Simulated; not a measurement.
in.yaml

```yaml
crystal:
  periodic: [false, false, false]
  atoms:
    - {symbol: Si, position_ang: [0.000000, 0.000000, 0.000000]}
    - {symbol: S, position_ang: [0.000000, 0.000000, 3.150000]}
basis:
  gaussian: {orbitals: STO-3G}
correlation: {method: sc_nevpt2, electrons: all, active_space: {window: {electrons: 2, orbitals: 2}, states: [{multiplicity: 1, weights: [-1, 1]}]}}
accuracy: high
scf: {lower_state_search: light}
```

```sh
$ dft run in.yaml --threads 1 --pin off --events-out ev --progress --plain --max-ram 2393MiB
```

(1) What does the program do with this input?

Results:

(1) Refused. The input was made wrong on purpose (impossible set of states or weights), so the run isn't a sound calculation of what was asked.
```
Error: set 0 asks for 2 states and needs as many positive weights; it has [-1.0, 1.0]
```

The calculation behind this (2 atoms in its input) lasted 0.03 s of wall time on one thread of Arm Neoverse V1. The host was shared, and the program was a development build.
